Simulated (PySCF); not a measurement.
H3P, charge -1, doublet, at the geometry of the source list (a state made from the parent by changing its charge; the spin is typed, not shown lowest) (in this run its highest filled SCF level lies above zero, so its values depend strongly on the basis, on diffuse functions most of all). Base run: PBE0/STO-3G (PySCF).

PySCF was given this input:
```python
from pyscf import gto, scf, dft

mol = gto.M(
    atom='''
P     0.04010000   -0.01380000    0.57480000
H    -0.47110000    1.06310000   -0.13430000
H     1.13090000   -0.12590000   -0.27450000
H    -0.69990000   -0.92340000   -0.16600000
''',
    basis='sto-3g',
    charge=-1,
    spin=1,
    verbose=4,
)

mf = dft.UKS(mol)
mf.xc = 'pbe0'
mf.kernel()
mo_i, mo_e, stable_i, stable_e = mf.stability(internal=True, external=False, return_status=True, nroots=6, tol=1e-6)
print('internally stable:', stable_i, ' externally stable:', stable_e)
if not stable_i:
    umf = mf.copy()
    umf.scf_summary = {}
    umf.kernel(umf.make_rdm1(mo_i, mf.mo_occ))
```

The bond that is stretched is that between atoms 3 and 1. A test that says stable can miss a lower solution.

Variants of this job, named by their change:

```
change       ΔE vs base (mEh)  <S^2>                      stability test says        outcome
-----------  ----------------  -----  ---------------------------------------  -------------
base                    0.000  0.753                     internal instability      converged
bond × 1.25           -85.808  0.752  internally stable (external not tested)      converged
bond × 1.5             -117.4  0.751  internally stable (external not tested)      converged
bond × 1.8             -116.3  0.750  internally stable (external not tested)      converged
bond × 2.2             -101.9  0.750  internally stable (external not tested)      converged
bond × 3.0                  -      -                                        -  not converged
```

On stretching, the SCF can end on different states; <S^2> shows the spin contamination of each.
